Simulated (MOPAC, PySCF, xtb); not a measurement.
Dimer: HF (SMILES F) (first 2 atoms) with HF (SMILES F); geometry from B3LYP-D3(BJ)/def2-TZVP, rigid monomers moved along the line of their centres of mass till H2···F3 is 2.08 Å.
(charge 0, multiplicity 1):
```xyz
4

F     -0.0844     0.7166    -0.1492
H     -0.0478     0.5509     0.7670
F      0.4032    -0.1472     2.6690
H      1.0781    -0.7840     2.6664
```

Interaction energies are E(AB) − E(A) − E(B) at the monomers' geometry in the complex; basis-set methods are counterpoise corrected. Rows marked so take none.

Rows in 6-31G* carry no dispersion term and start afresh at each structure (6-31G* with six Cartesian d functions). The state that AM1, PM6 reach isn't checked.

Codes used: MOPAC for AM1, PM6 (differences of heats of formation); PySCF for 6-31G* rows; xtb for the GFN methods. 

**Question.** One of these levels gives -12.2 kJ/mol for the interaction energy. Which?
(A) GFN-FF
(B) PM6
(C) HF/6-31G* (no counterpoise)
(D) AM1

**Answer.** D, AM1. The others give -19.0 (GFN-FF), 5.4 (PM6), -23.6 (HF/6-31G* (no counterpoise))
